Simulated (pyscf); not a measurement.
A first-order saddle from PySCF, ωB97X-D3(BJ)/def2-SVP:

```xyz
12

F     -1.3110    -2.3999     0.7387
C     -1.7431    -1.2161     0.3532
F     -3.0595    -1.1979     0.4361
F     -1.3076    -0.2847     1.5322
O     -1.1780    -0.6343    -0.6097
Si    -0.3042     0.8941     0.3762
O      1.1493     0.2791    -0.0571
O     -1.2666     1.9171    -0.4834
O      0.1110     1.8175     1.6727
H      1.0997    -0.4460    -0.6888
H     -1.7432     1.5077    -1.2138
H     -0.4784     2.5605     1.8374
```
Charge 0, spin multiplicity 1.

Surface: singlet, charge 0. Lowest wavenumbers (cm⁻¹): 294i, 45, 79, 188, 252.

Q: Name the species on either side of this saddle.

A: HO–Si(OH)(OH)–O–C(F)(F)–F (SMILES O[Si](O)(O)OC(F)(F)F) ⇌ O=C(F)–F (SMILES O=C(F)F) + HO–Si(OH)(OH)–F (SMILES O[Si](O)(O)F), an elimination read from left to right: C–F, O–Si broken and F–Si formed. At ωB97M-D3(BJ)/def2-TZVP it lies +136.3 kJ/mol from the left side (each side as separated species at their lowest minima found). On the product side the descent ends in a complex, 19.9 kJ/mol under the separated species and 156.8 kJ/mol under the saddle at ωB97X-D3(BJ)/def2-TZVP. One saddle was located; it need not be the lowest between these sides.
